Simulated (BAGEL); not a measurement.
# A workflow on HCl (hydrogen chloride)

Aim: a single-point energy (HF/def2-TZVP), then a single-point energy (NEVPT2(2,2)/def2-TZVP), then a single-point energy (CASPT2(2,2)/def2-TZVP) of HCl (hydrogen chloride). 

The results are computed with BAGEL 1.2.2.

### 1 The structure to begin with

The species is HCl (2 atoms), meant as a singlet with charge 0. SMILES: `Cl`. The coordinates come from a PBE0-D4/def2-TZVP relaxation.

Bond lengths: Cl1–H2 1.279 Å.

### 2 The energy at HF/def2-TZVP (density fitting with svp-jkfit) (run 1)

Input file hf.json:

```json
{ "bagel": [

{
  "title": "molecule",
  "basis": "def2-tzvp.json",
  "df_basis": "svp-jkfit",
  "angstrom": true,
  "geometry": [
    { "atom": "Cl", "xyz": [       0.546007,      -0.178502,       0.280804 ] },
    { "atom": "H", "xyz": [      -0.546000,       0.178500,      -0.280800 ] }
  ]
},

{
  "title": "hf"
},

{
  "title": "print",
  "file": "orbitals.molden",
  "orbitals": true
}

]}
```

The basis set def2-TZVP is read from a file made from the Basis Set Exchange's data (not shown).

Started as:

```console
$ BAGEL_NUM_THREADS=1 BAGEL hf.json > hf.out
```

The program printed:

```text
* using 1 threads per process

  ===============================================================
  ===============================================================

  *** Geometry ***

  { "atom" : "Cl", "xyz" : [      1.031804,     -0.337320,      0.530643 ] },
  { "atom" : "H", "xyz" : [     -1.031790,      0.337316,     -0.530635 ] },

  Number of auxiliary basis functions:      146

  Since a DF basis is specified, we compute 2- and 3-index integrals:
    o Being stored without compression. Storage requirement is 0.002 GB

  Number of basis functions:       43
  Number of electrons      :       18

    * METHOD: MOLECULE                             0.02

  *** RHF ***

  === Nuclear Repulsion ===
     7.0347313320

      * DIIS with orbital gradients will be used.

  === RHF iteration (def2-tzvp.json) ===
      0       -460.07193098          0.01579644           0.00
      1       -460.09492621          0.00494771           0.00
      2       -460.09767832          0.00156932           0.00
      3       -460.09800806          0.00028159           0.00
      4       -460.09802265          0.00004854           0.00
      5       -460.09802315          0.00001176           0.00
      6       -460.09802317          0.00000216           0.00
      7       -460.09802317          0.00000047           0.00
      8       -460.09802317          0.00000010           0.00
      9       -460.09802317          0.00000001           0.00
     10       -460.09802317          0.00000000           0.00
    * SCF iteration converged.

    * Permanent dipole moment:
           (    0.437130,    -0.142908,     0.224810) a.u.

    * METHOD: HF                                   0.05

    * METHOD: PRINT                                0.00

  ===============================================================
```

Wall time 0.2 s (1 thread of Arm Neoverse V2, shared host).

### 3 A single-point energy at NEVPT2(2,2)/def2-TZVP (density fitting with svp-jkfit) (run 2)

Input file calc.json:

```json
{ "bagel": [

{
  "title": "molecule",
  "basis": "def2-tzvp.json",
  "df_basis": "svp-jkfit",
  "angstrom": true,
  "geometry": [
    { "atom": "Cl", "xyz": [       0.546007,      -0.178502,       0.280804 ] },
    { "atom": "H", "xyz": [      -0.546000,       0.178500,      -0.280800 ] }
  ]
},

{ "title": "hf" },

{ "title": "casscf", "nstate": 1, "nact": 2, "nclosed": 8, "active": [7, 10], "maxiter": 200, "natocc": true },

{ "title": "nevpt2", "nstate": 1, "nact": 2, "nclosed": 8, "active": [7, 10], "maxiter": 200, "natocc": true, "ncore": 5 },

{ "title": "print", "file": "orbitals.molden", "orbitals": true }

]}
```

The basis set def2-TZVP is read from a file made from the Basis Set Exchange's data (not shown).

Started as:

```console
$ BAGEL_NUM_THREADS=1 BAGEL calc.json > calc.out
```

The program printed:

```text
* using 1 threads per process

  ===============================================================
  ===============================================================

  *** Geometry ***

  { "atom" : "Cl", "xyz" : [      1.031804,     -0.337320,      0.530643 ] },
  { "atom" : "H", "xyz" : [     -1.031790,      0.337316,     -0.530635 ] },

  Number of auxiliary basis functions:      146

  Since a DF basis is specified, we compute 2- and 3-index integrals:
    o Being stored without compression. Storage requirement is 0.002 GB

  Number of basis functions:       43
  Number of electrons      :       18

    * METHOD: MOLECULE                             0.02

  *** RHF ***

  === Nuclear Repulsion ===
     7.0347313320

      * DIIS with orbital gradients will be used.

[... 6 lines left out ...]
    * SCF iteration converged.
[... 1 line left out ...]
    * Permanent dipole moment:
[... 27 lines left out ...]
    * Second-order optimization converged. *
[... 1 line left out ...]
     guess   0:   closed 1.                   open ..

  === FCI iteration ===

      0  0      -460.09772611     7.69e-02      0.00
      1  0      -460.11399146     4.06e-03      0.00
      2  0 *    -460.11406894     5.25e-16      0.00

     * ci vector, state   0, <S^2> = 0.0000
       2.     0.9943862637
       .2    -0.1058109569

    * METHOD: CASSCF                               0.16

    * freezing 5 orbitals

  === DF-NEVPT2 calculation ===

    * 3-index integral transformation done
    * assembly done

      NEVPT2 correlation energy:   -0.1789120992      0.01

          (+0)     -0.0998326086
          (+0)'    -0.0183686813
          (+1)     -0.0097860518
          (+1)'    -0.0000000000
          (+2)     -0.0007897984
          (-1)     -0.0413157525
          (-1)'     0.0000000000
          (-2)     -0.0088192066

      NEVPT2 total energy:       -460.2929810425

    * METHOD: NEVPT2                               0.02

    * METHOD: PRINT                                0.00

  ===============================================================
```

Wall time 0.38 s (1 thread of Arm Neoverse V2, shared host).

### 4 A single-point energy at CASPT2(2,2)/def2-TZVP (density fitting with svp-jkfit) (run 3)

Input file job.json:

```json
{ "bagel": [

{
  "title": "molecule",
  "basis": "def2-tzvp.json",
  "df_basis": "svp-jkfit",
  "angstrom": true,
  "geometry": [
    { "atom": "Cl", "xyz": [    0.546007,   -0.178502,    0.280804 ] },
    { "atom": "H", "xyz": [   -0.546000,    0.178500,   -0.280800 ] }
  ]
},
{
  "title": "hf"
},
{
  "title": "casscf",
  "nstate": 1,
  "nact": 2,
  "nclosed": 8,
  "active": [7, 10],
  "maxiter": 200,
  "natocc": true
},
{
  "title": "print",
  "file": "orbitals.molden",
  "orbitals": true
},
{
  "title": "smith",
  "method": "caspt2",
  "ms": true,
  "xms": true,
  "sssr": true,
  "shift": 0.2,
  "shift_imag": true,
  "ncore": 5
}

]}
```

The basis set def2-TZVP is read from a file made from the Basis Set Exchange's data (not shown).

Started as:

```console
$ BAGEL_NUM_THREADS=1 BAGEL job.json > job.out
```

The program printed:

```text
* using 1 threads per process

  ===============================================================
  ===============================================================

  *** Geometry ***

  { "atom" : "Cl", "xyz" : [      1.031804,     -0.337320,      0.530643 ] },
  { "atom" : "H", "xyz" : [     -1.031790,      0.337316,     -0.530635 ] },

  Number of auxiliary basis functions:      146

  Since a DF basis is specified, we compute 2- and 3-index integrals:
    o Being stored without compression. Storage requirement is 0.002 GB

  Number of basis functions:       43
  Number of electrons      :       18

    * METHOD: MOLECULE                             0.02

  *** RHF ***

  === Nuclear Repulsion ===
     7.0347313320

      * DIIS with orbital gradients will be used.

[... 6 lines left out ...]
    * SCF iteration converged.
[... 1 line left out ...]
    * Permanent dipole moment:
[... 27 lines left out ...]
    * Second-order optimization converged. *
[... 9 lines left out ...]
     * ci vector, state   0, <S^2> = 0.0000
[... 16 lines left out ...]
    * Zeroth order energy : state  0       -1.3112673963
[... 4 lines left out ...]
       #      aibj      arbs      arbi      airj      risj      airs      arst      rist         Etot      error   time
[... 10 lines left out ...]
      ------------------------------------------------------------------------------------------------------------------

    * CASPT2 energy : state  0     -460.2966971450
        w/o shift correction       -460.2957058250
        reference weight              0.9397854308

    * METHOD: SMITH                                0.07

  ===============================================================
```

It took 0.42 s on 1 thread of Arm Neoverse V2, shared host.

### 5 Outcome

```
                                  quantity          value
         run 1, HF/def2-TZVP: total energy  -460.09802 Eh
        run 1, HF/def2-TZVP: dipole moment         1.30 D
          run 1, HF/def2-TZVP: HOMO energy      -12.92 eV
          run 1, HF/def2-TZVP: LUMO energy        3.47 eV
        run 1, HF/def2-TZVP: HOMO–LUMO gap       16.40 eV
run 2, NEVPT2(2,2)/def2-TZVP: total energy  -460.29298 Eh
run 3, CASPT2(2,2)/def2-TZVP: total energy  -460.29670 Eh
```
